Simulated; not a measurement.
1T (CdI2-type) TaSe2 (undistorted form, which takes a superstructure on cooling) was calculated with revPBE (plane waves, PAW).

Settings: plane-wave cutoff 520 eV, scalar-relativistic PAW data made under PBE.

Computed at the level's own relaxed cell.

**Question.** Estimate the equilibrium volume per atom, equilibrium lattice constant a and c axis length that the calculation returns.

**Answer.** 
- equilibrium volume per atom: 33.07 Å³/atom
- equilibrium lattice constant a: 3.546 Å
- c axis length: 9.109 Å

Note: the cell comes from a level without a dispersion term, which matters for the spacing of layers, chains or molecules; the relaxation could not lower the start's symmetry, so the cell can be a saddle point above a distorted one; the cell has widely spaced layers and the level no dispersion term, so their spacing and the moduli can rest on weak binding.

Spin–orbit coupling is not included.

Static lattice: no zero-point or thermal effects.

It cost roughly 50 core-minutes of CPU time.
